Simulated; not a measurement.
Relaxed structures of C₃H₆N (charge +1), singlet (PBE0-D4/def2-TZVP; forces vanish, vibrations not checked; lower isomers may exist, and structures with a doubtful reference or unclear bonds are left out; Å). Computed with an electronic-structure code (basis: def2-TZVPP); correlated methods freeze the cores.

Rank them by CCSD(T) energy, lowest first, and give each one's height above the lowest. Links in brackets join atoms within 1.22 times the sum of their covalent radii (1.1 for two metals). (An estimate is asked for; the value comes from the calculation.)
A.
C₃H₆N ([CH3][CH2][C][NH]), total charge +1
```
10
angstrom
C -0.9670 0.8386 -0.3058
C -0.3324 -0.2616 0.5591
C 0.9615 -0.6464 0.0777
N 1.9872 -0.9343 -0.3246
H -1.1112 0.5004 -1.3311
H -1.9405 1.0727 0.1230
H -0.3594 1.7426 -0.3025
H -0.9404 -1.1747 0.5778
H -0.1936 0.0590 1.5991
H 2.8958 -1.1962 -0.6727
```
B.
C₃H₆N ([CH][C][NH2][CH3]), total charge +1
```
10
angstrom
C -0.9759 0.8339 -0.2936
C 2.0087 -0.9332 -0.3416
C 0.9357 -0.6283 0.0747
N -0.3248 -0.2490 0.5382
H -1.0793 0.4543 -1.3069
H -1.9458 1.0557 0.1477
H -0.3233 1.7030 -0.2731
H -0.9408 -1.0709 0.5616
H -0.2472 0.0748 1.5101
H 2.9731 -1.2124 -0.7096
```
C.
C₃H₆N ([CH3][CH][C][NH2]), total charge +1
```
10
angstrom
C -0.7812 0.8699 0.3441
C -0.1870 -0.5010 0.4123
C 0.9295 -0.8663 -0.1041
N 2.0198 -1.2309 -0.6053
H 2.0743 -1.6032 -1.5521
H -1.7616 0.8017 -0.1323
H -0.1551 1.5680 -0.2067
H -0.7263 -1.2891 0.9429
H -0.9305 1.2352 1.3625
H 2.8929 -1.1731 -0.0835
```

Computed: A (0.0 kJ/mol), C (44.7 kJ/mol), B (153.3 kJ/mol). Heights count from the lowest.

T1 diagnostic: at most 0.015.

For scale, one of the runs: CCSD(T)/def2-TZVPP, 208 basis functions, launched by `dft run in.yaml --threads 2 --pin off --events-out ev --progress --plain --max-ram 4352MiB`. The run took 88 s on 2 CPU threads of an Arm Neoverse V1 (shared host), with 2.9 GiB of host memory at its peak.
